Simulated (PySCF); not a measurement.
Match the calculated data to a structure.

All candidates are C4H5FO.

- Dipole: 1.66 D [B3LYP/def2-SVPD]
- UV, strongest line: among the 8 lowest singlet transitions: S8 at 7.68 eV (161 nm, f = 0.044) [TDDFT B3LYP/def2-SVPD]
- UV, first state: lowest singlet excitation: 3.65 eV (339 nm, f = 0.000) [TDDFT B3LYP/def2-SVPD]
- Rotational structure: rotational constants A, B, C: 11.566, 1.543, 1.495 GHz [GFN2-xTB]
- Polarisability: 53.2 au [B3LYP/def2-SVPD]
- Triplet: lowest triplet excitation (Tamm–Dancoff): 3.29 eV [TDA B3LYP/def2-SVPD]
- XPS: C1s 290.9, C1s 291.7, C1s 293.2, C1s 294.0, O1s 539.6, F1s 692.6 eV [ΔSCF SCAN, pcX-2 on the ionised atom, pcseg-1 elsewhere, spin-free X2C]

Electronic properties: PySCF, gas phase, density fitting. Levels stand in brackets. Geometry: GFN2-xTB, one conformer, isolated molecule.

Question: Which candidate is it?
A. `CO[C@@H]1C=C1F`
B. `O=C=CCCF`
C. `C=C(C)C(=O)F`
D. `FC1=COCC1`

Answer: B. It is `O=C=CCCF`. Numbering: `[O:1]=[C:2]=[CH:3][CH2:4][CH2:5][F:6]`. Its formula, C4H5FO, gives 2 degrees of unsaturation: 0 rings and 2 π bonds in the structure found. The core levels belong to: C1s 290.9 eV, outer carbon of cumulated double bonds [C3]; C1s 291.7 eV, chain CH2 carbon [C4]; C1s 293.2 eV, sp3 C–F carbon [C5]; C1s 294.0 eV, central carbon of a ketene [C2]; O1s 539.6 eV, oxygen bonded to C [O1]; F1s 692.6 eV, alkyl fluorine [F6]. The hole state at 294.0 eV has ⟨S²⟩ = 0.85 against 0.75, so that value is less sure. S1 is mainly HOMO→LUMO (weight 0.99); the largest Löwdin shares of the orbital it empties are 0.38 on the outer carbon of cumulated double bonds, 0.23 on the oxygen bonded to C, 0.22 on the central carbon of a ketene and 0.07 on the chain CH2 carbon, of the orbital it fills 0.38 on the central carbon of a ketene, 0.32 on the oxygen bonded to C, 0.14 on the outer carbon of cumulated double bonds and 0.07 on the chain CH2 carbon. The optimised geometry has point group C1 and is an asymmetric top.

The others, at the same levels:
- `C=C(C)C(=O)F` fails: its computed core binding energies are C1s 291.1, C1s 291.3, C1s 291.8, C1s 295.6, O1s 538.5, F1s 693.0 eV, rotational constant A is 5.354 GHz (against 11.566 GHz) and smallest rotational constant is 2.145 GHz (against 1.495 GHz).
- `CO[C@@H]1C=C1F` fails: its computed core binding energies are C1s 291.0, C1s 292.2, C1s 292.9, C1s 293.4, O1s 538.4, F1s 693.7 eV, rotational constant A is 10.686 GHz (against 11.566 GHz) and smallest rotational constant is 1.847 GHz (against 1.495 GHz).
- `FC1=COCC1` fails: its computed core binding energies are C1s 291.5, C1s 291.9, C1s 292.4, C1s 292.6, O1s 538.9, F1s 693.1 eV, rotational constant A is 7.888 GHz (against 11.566 GHz) and smallest rotational constant is 2.351 GHz (against 1.495 GHz).

Each candidate is one conformer, not necessarily the lowest. Dipoles, sizes and rotational constants follow the conformer. The torsions of the flexible species, by atom-mapped SMILES:
- `[O:1]=[C:2]=[CH:3][CH2:4][CH2:5][F:6]`: C2–C3–C4–C5 110°, C3–C4–C5–F6 64°
- `[CH2:1]=[C:2]([CH3:3])[C:4](=[O:5])[F:6]`: C1–C2–C4–O5 180°
- `[CH3:1][O:2][C@@H:3]1[CH:4]=[C:5]1[F:6]`: C1–O2–C3–C4 -84°

Time and hardware: 8 timed runs behind this (inputs of 11 atoms) took 17 to 81 s of wall time each (median 38 s), on one thread of Arm Neoverse V1 (where recorded). Of these: TDDFT B3LYP/def2-SVPD, 17 s. Some hosts were shared with other jobs, which can slow a run.
